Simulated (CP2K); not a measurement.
# One shape, several levels: quartet SiNH4

Aim: a comparison of 3 runs (AM1, PM3, PM6) of quartet SiNH4. 

The results are computed with CP2K 2026.2.

4 further runs of the same task are left out: 2 that didn't finish, 2 set aside as unsound or not needed.

**1. Starting point**

The species is SiNH4 (6 atoms), meant as a quartet with charge 0. SMILES of the parent species: `[NH][SiH3]`. Geometry: relaxed at PBE0-D4/def2-TZVP. That shape belongs to the parent species and isn't relaxed for this state.

Bond lengths: N1–Si2 1.753 Å, N1–H3 1.023 Å, Si2–H4 1.491 Å, Si2–H5 1.491 Å, Si2–H6 1.481 Å. Angles: N1–Si2–H4 110.8°, N1–Si2–H5 109.1°, N1–Si2–H6 109.3°, Si2–N1–H3 111.9°, H4–Si2–H5 108.6°, H4–Si2–H6 109.5°, H5–Si2–H6 109.5°.

**2. The energy at AM1 (run 1)**

job.inp

```
&FORCE_EVAL
 METHOD QUICKSTEP
 &DFT
  MULTIPLICITY 4
  UKS T
  &QS
   METHOD AM1
   EPS_DEFAULT 1.0E-10
   &SE
    &COULOMB
     CUTOFF [angstrom] 50
     RC_RANGE [angstrom] 0
    &END
    &EXCHANGE
     CUTOFF [angstrom] 50
     RC_RANGE [angstrom] 0
    &END
   &END
  &END
  ! no periodic images
  &POISSON
   PERIODIC NONE
   POISSON_SOLVER ANALYTIC
  &END
  &SCF
   SCF_GUESS ATOMIC
   EPS_SCF 1.0E-07
   MAX_SCF 80
   ADDED_MOS 8
   &DIAGONALIZATION
    ALGORITHM STANDARD
   &END
   &MIXING
    METHOD DIRECT_P_MIXING
    ALPHA 0.4
   &END
  &END
  ! extra output
  &PRINT
   &MOMENTS
    PERIODIC F
    REFERENCE COM
    MAX_MOMENT 1
   &END
   &MO ON
    ENERGIES T
    OCCUPATION_NUMBERS T
    NDIGITS 6
    &EACH
     QS_SCF 0
    &END
    ADD_LAST NUMERIC
   &END
   &HIRSHFELD OFF
   &END
  &END
 &END
 &SUBSYS
  ! box in angstrom
  &CELL
   ABC 12.2 13.1 12
   PERIODIC NONE
  &END
  &COORD
   UNIT bohr
   N      1.1189068    -1.5782993     1.7187059
   Si    -0.3849372     0.6568688    -0.2078699
   H      1.7438393    -3.1004737     0.7043009
   H     -2.4766751    -0.5334697    -1.6733525
   H      1.4919388     1.7230523    -2.0199283
   H     -1.4137041     2.7113790     1.3912164
  &END
  &TOPOLOGY
   &CENTER_COORDINATES
   &END
  &END
 &END
&END

&GLOBAL
 PROJECT job
 RUN_TYPE ENERGY
 PRINT_LEVEL MEDIUM
&END
```

Run with:

```console
OMP_NUM_THREADS=1 cp2k.psmp job.inp > job.out
```

Standard output:

```text
CP2K| version string:                                       CP2K version 2026.2
[...]
 GLOBAL| Method name                                                        CP2K
[...]
 GLOBAL| Run type                                                         ENERGY
[...]
 *** WARNING in qs_environment.F:2191 :: More ADDED_MOs requested for beta ***
 *** spin than available.                                                  ***
[...]
                             - Atoms:                                          6
[...]
                             - Spherical basis functions:                     12
[...]
 Number of electrons:                                                          8
[...]
     1 P_Mix/Diag. 0.40E+00    0.0     0.37089979        -9.8469091341 -9.85E+00
[...]
    29 DIIS/Diag.  0.36E-07    0.0     0.00000006       -12.5234486280 -2.43E-13
  *** SCF run converged in    29 steps ***
  Core-core repulsion energy [eV]:                            410.25910022364496
  Core Hamiltonian energy [eV]:                              -509.70775061299207
  Two-electron integral energy [eV]:                         -482.66343487109594
  Electronic energy [eV]:                                    -751.03946804854013
  Total energy [eV]:                                         -340.78036782489511
  Atomic reference energy [eV]:                               345.63299679721331
  Heat of formation [kcal/mol]:                               111.90429139275911
[...]
 SE_DIPOLE| Moment [Debye]         -1.07946453       1.88551561      -0.37271288
 SE_DIPOLE| Derivative [a.u.]       0.00000000       0.00000000       0.00000000
 ENERGY| Total FORCE_EVAL ( QS ) energy [hartree]            -12.523448628019249
[...]
```

Wall time 1.1 s (1 thread of Intel Xeon at 2.70GHz, shared host); peak memory 0.19 GiB.

**3. A single-point energy at PM3 (run 2)**

qs.inp

```
&GLOBAL
    PROJECT_NAME qs
    RUN_TYPE ENERGY
    PRINT_LEVEL MEDIUM
&END

&FORCE_EVAL
    METHOD Quickstep
    &DFT
        MULTIPLICITY 4
        UNRESTRICTED_KOHN_SHAM T
        &QS
            METHOD PM3
            EPS_DEFAULT 1.0E-10
            &SE
                &COULOMB
                    CUTOFF [angstrom] 50
                    RC_RANGE [angstrom] 0
                &END
                &EXCHANGE
                    CUTOFF [angstrom] 50
                    RC_RANGE [angstrom] 0
                &END
            &END
        &END
        &POISSON
            PERIODIC NONE
            POISSON_SOLVER ANALYTIC
        &END
        ! SCF settings
        &SCF
            SCF_GUESS ATOMIC
            EPS_SCF 1.0E-07
            MAX_SCF 80
            ADDED_MOS 4
            &DIAGONALIZATION
                ALGORITHM STANDARD
            &END
            &MIXING
                METHOD DIRECT_P_MIXING
                ALPHA 0.4
            &END
        &END
        &PRINT
            &MOMENTS
                PERIODIC F
                REFERENCE COM
                MAX_MOMENT 1
            &END
            &MO ON
                ENERGIES T
                OCCUPATION_NUMBERS T
                NDIGITS 6
                &EACH
                    QS_SCF 0
                &END
                ADD_LAST NUMERIC
            &END
            &HIRSHFELD OFF
            &END
        &END
    &END
    &SUBSYS
        &CELL
            ABC 14.2 15.1 14
            PERIODIC NONE
        &END
        &COORD
            N      7.886000     6.817750     7.989200
            Si     7.090200     8.000550     6.969700
            H      8.216700     6.012250     7.452400
            H      5.983300     7.370650     6.194200
            H      8.083400     8.564750     6.010800
            H      6.545800     9.087750     7.815900
        &END
    &END
&END
```

Run with:

```console
OMP_NUM_THREADS=1 cp2k.psmp qs.inp > qs.out
```

Standard output:

```text
CP2K| version string:                                       CP2K version 2026.2
[...]
 GLOBAL| Method name                                                        CP2K
[...]
 GLOBAL| Run type                                                         ENERGY
[...]
                             - Atoms:                                          6
[...]
                             - Spherical basis functions:                     12
[...]
 Number of electrons:                                                          8
[...]
     1 P_Mix/Diag. 0.40E+00    0.0     0.49212495        -8.2036092594 -8.20E+00
[...]
    35 DIIS/Diag.  0.87E-07    0.0     0.00000010       -10.7326902091 -1.31E-13
  *** SCF run converged in    35 steps ***
  Core-core repulsion energy [eV]:                            364.11368720605299
  Core Hamiltonian energy [eV]:                              -419.79507019857812
  Two-electron integral energy [eV]:                         -472.73994019913511
  Electronic energy [eV]:                                    -656.16504029814564
  Total energy [eV]:                                         -292.05135309209265
  Atomic reference energy [eV]:                               296.33307729721321
  Heat of formation [kcal/mol]:                                98.73891365824768
[...]
 SE_DIPOLE| Moment [Debye]         -1.04733479       1.71731756      -0.66894718
 SE_DIPOLE| Derivative [a.u.]       0.00000000       0.00000000       0.00000000
 ENERGY| Total FORCE_EVAL ( QS ) energy [hartree]            -10.732690209054766
[...]
```

It took 1.3 s on 1 thread of Intel Xeon at 2.70GHz, shared host; peak memory 0.19 GiB.

**4. A single-point energy at PM6 (run 3)**

molecule.xyz

```xyz
6

N      0.592100    -0.835200     0.909500
Si    -0.203700     0.347600    -0.110000
H      0.922800    -1.640700     0.372700
H     -1.310600    -0.282300    -0.885500
H      0.789500     0.911800    -1.068900
H     -0.748100     1.434800     0.736200
```

mol.inp

```
&GLOBAL
  PROJECT_NAME mol
  RUN_TYPE ENERGY
  PRINT_LEVEL MEDIUM
&END

&FORCE_EVAL
  METHOD QS
  &DFT
    CHARGE 0
    MULTIPLICITY 4
    UKS T
    &QS
      METHOD PM6
      EPS_DEFAULT 1.0E-10
      &SE
        &COULOMB
          CUTOFF [angstrom] 50
          RC_RANGE [angstrom] 0
        &END
        &EXCHANGE
          CUTOFF [angstrom] 50
          RC_RANGE [angstrom] 0
        &END
      &END
    &END
    &POISSON
      PERIODIC NONE
      POISSON_SOLVER ANALYTIC
    &END
    &SCF
      SCF_GUESS ATOMIC
      EPS_SCF 1.0E-07
      MAX_SCF 150
      ADDED_MOS 4
      &DIAGONALIZATION
        ALGORITHM STANDARD
      &END
      &MIXING
        METHOD DIRECT_P_MIXING
        ALPHA 0.4
      &END
    &END
    &PRINT
      &MOMENTS
        PERIODIC F
        REFERENCE COM
        MAX_MOMENT 1
      &END
      &MO ON
        ENERGIES T
        OCCUPATION_NUMBERS T
        NDIGITS 6
        &EACH
          QS_SCF 0
        &END
        ADD_LAST NUMERIC
      &END
      &HIRSHFELD OFF
      &END
    &END
  &END
  &SUBSYS
    &CELL
      ABC [angstrom] 10.2 11.1 10
      PERIODIC NONE
    &END
    &TOPOLOGY
      COORD_FILE_NAME molecule.xyz
      COORD_FILE_FORMAT XYZ
      &CENTER_COORDINATES
      &END
    &END
  &END
&END
```

Run with:

```console
OMP_NUM_THREADS=1 cp2k.psmp mol.inp > mol.out
```

Standard output:

```text
CP2K| version string:                                       CP2K version 2026.2
[...]
 GLOBAL| Method name                                                        CP2K
[...]
 GLOBAL| Run type                                                         ENERGY
[...]
                             - Atoms:                                          6
[...]
                             - Spherical basis functions:                     17
[...]
 Number of electrons:                                                          8
[...]
     1 P_Mix/Diag. 0.40E+00    0.0     0.37816354        -8.0970581600 -8.10E+00
[...]
    29 DIIS/Diag.  0.27E-07    0.0     0.00000006       -11.0744964106 -6.93E-14
  *** SCF run converged in    29 steps ***
  Core-core repulsion energy [eV]:                            375.14276920727099
  Core Hamiltonian energy [eV]:                              -449.41186892299379
  Two-electron integral energy [eV]:                         -454.16654626473627
  Electronic energy [eV]:                                    -676.49514205536195
  Total energy [eV]:                                         -301.35237284809091
  Atomic reference energy [eV]:                               307.00534779721335
  Heat of formation [kcal/mol]:                               130.36070953521852
[...]
 SE_DIPOLE| Moment [Debye]         -1.76379069       3.00056967      -0.93193503
 SE_DIPOLE| Derivative [a.u.]       0.00000000       0.00000000       0.00000000
 ENERGY| Total FORCE_EVAL ( QS ) energy [hartree]            -11.074496410644079
[...]
```

It took 1.2 s on 1 thread of Intel Xeon at 2.70GHz, shared host; peak memory 0.19 GiB.

**5. The series**

| run | level | cell | vacuum round the molecule | energy (Eh) | dipole moment (D) | HOMO energy (eV) | LUMO energy (eV) | wall time |
| --- | --- | --- | --- | --- | --- | --- | --- | --- |
| 1 | AM1 | (12.2, 13.1, 12) | 5 | -12.523449 | 2.20 | -6.94 | -1.72 | 1.1 s |
| 2 | PM3 | (14.2, 15.1, 14) | 6 | -10.732690 | 2.12 | -6.27 | -2.02 | 1.3 s |
| 3 | PM6 | (10.2, 11.1, 10) | 4 | -11.074496 | 3.60 | -6.19 | -3.14 | 1.2 s |

**6. Summary of results**

| quantity | value |
| --- | --- |
| run 3: total energy | -11.07450 Eh |
| run 3: dipole moment | 3.60 D |
| run 3: HOMO energy (highest over α and β) | -6.19 eV |
| run 3: LUMO energy (lowest over α and β) | -3.14 eV |
| run 3: heat of formation | 130.4 kcal/mol |

What this shows: The dipole moment (its size) runs from 2.12 D (PM3) to 3.60 D (PM6). Force-field and semi-empirical energies have zeros of their own, so their totals don't compare. All runs together took 3.6 s, the longest 1.3 s.
